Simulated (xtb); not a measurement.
Input for xtb:
```
$ xtb mol.xyz --gfn 1 --chrg 0 --uhf 4 --json

# file mol.xyz
4

B     -0.00012924     0.00017465    -0.01065182
Cl     0.02666439     1.72290836     0.02897049
Cl     1.47887022    -0.88426276    -0.03139692
Cl    -1.50549659    -0.83869697     0.00555932
```

### Question
The run sets four unpaired electrons, an excited quintet of BCl3, whose ground state is a singlet. What does it give for the dipole moment, total energy, partial charges (Mulliken) in atom order?

### Answer

| Item | Result |
|---|---|
| dipole moment | 0.00 D |
| total energy | -27.491195 Ry |
| partial charges in atom order | B1 -0.01, Cl2 0.00, Cl3 0.00, Cl4 0.00 |

The electronic smearing spreads one electron almost evenly over two degenerate orbitals (occupations of 1.50 each). This keeps the three Cl atoms alike and the dipole near zero; a quintet with whole occupations could break that symmetry.
